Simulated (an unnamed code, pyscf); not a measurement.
H₂N–NH–AlH₂ (SMILES N[NH][AlH2]) → H₂N–AlH–NH₂ (SMILES [NH2][AlH][NH2]), a concerted two-bond exchange on the singlet surface: N–N, Al–H broken, Al–N, H–N formed. Structures and frequencies: ωB97X-D3(BJ)/def2-SVP in PySCF. Wave-function energies: unnamed code, frozen core, RHF or UHF references. In kJ/mol, from the reactant's lowest minimum found.

```csv
level,barrier,reaction energy
ωB97X-D3(BJ)/def2-TZVP,298.18,-256.30
PBE0-D3(BJ)/def2-TZVP,277.16,-253.81
CCSD(T)/cc-pV(D+d)Z,268.76,-241.00
CCSDT(Q)/cc-pV(D+d)Z,___,___
CCSD(T)/cc-pV(T+d)Z,267.34,-266.61
CCSD(T)/cc-pV(Q+d)Z,___,-271.41
```

Question: What belongs in the gaps?

Answer: 
- CCSDT(Q)/cc-pV(D+d)Z, barrier: 258.30
- CCSDT(Q)/cc-pV(D+d)Z, reaction energy: -241.16
- CCSD(T)/cc-pV(Q+d)Z, barrier: 267.72

In cc-pV(D+d)Z, going from CCSD(T) to CCSDT(Q) shifts the barrier by -10.46 and the reaction energy by -0.16 kJ/mol. With HF in the quadruple-zeta basis and the correlation energy extrapolated as X⁻³ from X = 3, 4, CCSD(T) gives 268.56 and -273.03; adding the double-zeta shift gives ΔE‡ = 258.11 and ΔE = -273.19 kJ/mol, without core correlation, relativity or geometry relaxation at these levels. What is counted as formed (Al–N) is already present as a dative contact within the reactant molecule. From the product side, NH₂• + [H₂N–AlH]• lies, by one bond made or cut, 74.96 kJ/mol under this saddle at ωB97M-D3(BJ)/def2-TZVP. A rearrangement of the reactant into itself, which gives no new species, has a lower saddle (barrier +195.19 kJ/mol at ωB97M-D3(BJ)/def2-TZVP, against +285.68 kJ/mol here). H₂N–NH–AlH₂ is closed by a dative Al–N contact. One saddle was located; it need not be the lowest between these sides. One closed-shell reference is unstable to symmetry breaking; treat the single-reference values with care. The largest closed-shell T1 diagnostic is 0.055, which may signal static correlation.
